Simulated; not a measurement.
How the bulk modulus B0 of chalcopyrite CuInS2 moves with the method

No measured value is used here.

Q: Put these levels in order of the bulk modulus B0 that they give for chalcopyrite CuInS2, smallest first: LDA, PBE, PBE-D3(BJ), r²SCAN+rVV10.

A: PBE (64.7 GPa), PBE-D3(BJ) (72.6 GPa), r²SCAN+rVV10 (77.1 GPa), LDA (83.8 GPa)

Unless a cell is named, each level is at its own relaxed cell (LDA 20.11, PBE 21.84, PBE-D3(BJ) 21.02, r²SCAN+rVV10 20.94 Å³/atom).

Each level is taken at its own relaxed cell. Cutoffs differ between the levels. The program's density-functional and Hartree–Fock values are scalar-relativistic unless marked +SOC, with PAW data made under PBE.
